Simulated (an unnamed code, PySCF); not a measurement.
System: NaF, net charge 0, singlet state. SMILES: [F][Na]
Geometry: optimised at B3LYP-D3(BJ)/def2-TZVP (unnamed code).


Wanted: enthalpy of formation at 298 K (from the atomisation energy, B3LYP-D3(BJ)/def2-TZVP harmonic zero-point and thermal terms from PySCF, and the atoms' enthalpies of formation in the G2/97 table; no spin-orbit terms, and no core term in the frozen-core levels), in kcal/mol. Valence correlation only, unless marked. Open shells are spin-unrestricted. No spin-orbit coupling. No relativistic terms. The coupled-cluster limit lacks core correlation, which all-electron functionals hold. CBS marks a two-point X^-3 extrapolation of the correlation energy; Hartree-Fock from the larger set.

```json
[
 {"level": "B3LYP-D3(BJ)/def2-TZVPD", "program": "unnamed code + dftd3", "enthalpy of formation at 298 K (kcal/mol)": "-66.5"}
]
```

Question: Predict the CCSD(T)/CBS(def2-TZVPPD,def2-QZVPPD) result (unnamed code).

Answer: -70.3 kcal/mol
